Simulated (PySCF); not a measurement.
Mapped SMILES: `[CH3:1][CH:2]([CH3:3])/[CH:4]=[CH:5]/[F:6]`. Hydrogens are named by the atom that carries them.

Geometry: PBE0-D3(BJ)/def2-SVP; GIAO shifts from PySCF, gas phase, non-relativistic, averaged over equivalent atoms.

At B97-D/pcSseg-1 (147 basis functions, 20 s wall time on 1 thread of an Arm Neoverse V1, shared host):
```
      atoms  δ (ppm)
         C5    150.8
         C4    119.4
         C2     31.9
      C1/C3     26.5
         F6   -128.0
      H(C5)     6.69
      H(C4)     5.13
      H(C2)     1.95
H(C1)/H(C3)     1.08
```

Shifts are taken against calculated references (same method and geometry level): $^{13}$C (179.17 ppm) and $^{1}$H (31.41 ppm) against TMS; $^{19}$F (154.77 ppm) against CFCl3.

Problem. Estimate the result of repeating the calculation with OPBE/pcSseg-1.

Solution. 
| atoms | δ at OPBE/pcSseg-1 | change |
| --- | --- | --- |
| C5 | 148.4 | -2.4 |
| C4 | 116.7 | -2.7 |
| C2 | 30.1 | -1.8 |
| C1/C3 | 24.9 | -1.6 |
| F6 | -121.0 | +7.0 |
| H(C5) | 6.67 | -0.02 |
| H(C4) | 5.14 | +0.01 |
| H(C2) | 1.99 | +0.04 |
| H(C1)/H(C3) | 1.02 | -0.06 |

Referencing at the same level of theory: TMS for $^{13}$C (σ = 185.13 ppm), $^{1}$H (σ = 31.23 ppm); $^{19}$F (σ = 155.97 ppm) vs CFCl3.

The largest change is at F6 (vinylic fluorine). Cost: 147 basis functions, 21 s wall time on 1 thread of an Arm Neoverse V1, shared host. The order of the carbon signals is the same at both levels.

Unscaled 19F shifts against computed CFCl3 carry errors that often reach 10 to 50 ppm.
